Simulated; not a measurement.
Consider the substitution at a C–N bond: `NCC1CO1` + H–F → `FCC1CO1` + NH₃.

Computed with an electronic-structure code on PBE0-D4/def2-TZVP structures; ΔE is electronic, products minus reactants. CCSD(T)/CBS adds triple-zeta CCSD(T) − MP2 to the extrapolated MP2 energy (def2 sets, frozen cores). This one scheme is used for every species. DFT in def2-TZVPP. Each species was taken in one conformer, which may not be the lowest.

```json
{"level": "r2SCAN-D4", "ΔE (kJ/mol)": "4.6"}
{"level": "ωB97M-V", "ΔE (kJ/mol)": "6.5"}
{"level": "B2PLYP", "ΔE (kJ/mol)": "5.5"}
{"level": "r2SCAN", "ΔE (kJ/mol)": "3.6"}
{"level": "HF/def2-TZVPP", "ΔE (kJ/mol)": "-4.8"}
{"level": "SCS-MP2/def2-TZVPP", "ΔE (kJ/mol)": "12.9"}
{"level": "CCSD/def2-TZVPP", "ΔE (kJ/mol)": "11.0"}
{"level": "HF/def2-QZVPP", "ΔE (kJ/mol)": "-4.7"}
```

(1) What does CCSD(T)/CBS give? (Estimate.)

Largest T1 diagnostic among the species: 0.011.

Results:

(1) The program gave: +15.0 kJ/mol. The listed levels differ from it by -10.4, -8.5, -9.5, -11.4, -19.8, -2.1, -4.0, -19.7 kJ/mol.

The D4 term adds +5.4 kJ/mol with B3LYP and +3.0 kJ/mol with PBE0; it sums over pairs of atoms, weighted by their polarisabilities, and B3LYP, whose exchange is more repulsive, gets the larger term. In def2-TZVPP, CCSD(T) changes the Hartree–Fock value by +17.5 kJ/mol (the triples alone add +1.7 kJ/mol) and MP2 changes it by +24.8 kJ/mol.

B3LYP here is the variant with VWN-RPA as its local correlation; programs differ in this.

CCSD(T)/CBS has its own doubt, a few kJ/mol and more with outer-core shells, so smaller differences from it don't rank the levels.

Wall times of runs on species here (2 to 12 atoms): PBE0-D4/def2-TZVPP single point (4 runs), 0.15 to 9.5 s each on 2 to 4 threads; wB97M-V/def2-TZVPP single point (4 runs), 0.55 to 21 s each on 2 to 4 threads; PBE0-D4/def2-TZVP relaxation (4 runs), 0.76 to 85 s each on 2 to 4 threads; MP2/def2-QZVPP single point (2 runs), 9 to 53 s each on 4 threads. They ran on various AMD EPYC and Intel Xeon processors (where recorded). Some hosts were shared, so the times are rough. The program was a development build.
